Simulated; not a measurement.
# Rock-salt EuSe

Calculation: PBE (PAW).

Settings: plane-wave cutoff 520 eV, spin-polarised with parallel moments, scalar-relativistic PAW data made under PBE.

Cell: measured lattice: a = b = c = 6.1910 Å, α = β = γ = 90.00°.

```
Quantity                                           Value
-----------------------------------------------  -------
magnetic moment (largest site, within a sphere)  6.81 μB
```

Note: the magnetic order was assumed, not searched for or taken from measurement; the 4f shell is treated without U or exact exchange, so its levels and filling can be wrong; cell and atoms aren't relaxed at this level (pressure -1.6 GPa).

Moments are spin moments.

Spin–orbit coupling is not included.

It cost roughly 40 core-seconds of CPU time.
